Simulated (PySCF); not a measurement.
NMR data simulated for an unnamed compound:

$^{1}$H NMR (400 MHz, computed): δ 10.69 (br s, 1H), 8.80 (s, 1H), 2.19 (tt, J = 3.1, 1.4 Hz, 1H), 2.02 (m, 2H), 0.83 (m, 2H).

$^{13}$C{$^{1}$H} NMR (computed): δ 172.5 (CH), 35.0 (CH2), 21.2 (CH), 17.0 (C).

Theory: PBE0/pcSseg-1 with gauge-including orbitals, GFN2-xTB geometry, J: B3LYP/pcJ-1 (spin–dipole term only in couplings to heteroatoms), in PySCF (one averaged value for each set of equivalent atoms, a single conformation, no relativistic terms, no solvent model).

References, each an isolated molecule treated in the same way: $^{1}$H (σ = 31.72 ppm) and $^{13}$C (σ = 186.93 ppm) vs TMS.

**Question.** Which of these does the molecule contain: a heteroaromatic ring, a three-membered ring, a benzene ring, an amide, an NH or NH2 group?

**Answer.** 
- A heteroaromatic ring: no.
- A three-membered ring: yes.
- A benzene ring: no.
- An amide: no.
- An NH or NH2 group: yes (δH 10.69 (br s)).

The data belong to SMILES [H]/N=C/[C@]12C[C@H]1C2, C5H7N; they needn't prove each group on their own.

Carbon signals by region: 1 in the far downfield region (above 160 ppm), 3 below 50 ppm. Above 160 ppm: 172.5, C=N carbon.

Exchangeable OH/NH protons stand at their gas-phase positions; hydrogen bonding in a real sample shifts them, mostly to higher δ. Splittings below 1 Hz are ignored in the labels, and close J values are merged. Couplings among chemically equivalent protons are left out too, so labels in AA′BB′ or AA′XX′ sets are apparent multiplicities. Unscaled 3J(H,H) at this level run about 10 % above measured values. Shifts are as computed. Against solution values, carbons near 30 ppm lie about +3 ppm off and those near 130 ppm about +5 ppm. Of 1211 compounds with measured shifts, 218 miss one by over three times the rms of a fit or turn the order of signals round; such compounds aren't used in these exercises. Couplings to exchangeable protons are dropped.

Wall-clock times with 13 atoms in the input: PBE0/pcSseg-1 NMR shielding, 12 s; B3LYP/pcJ-1 indirect spin-spin coupling, 35 s. They ran on one thread (processor not recorded). This isn't a like-for-like benchmark.
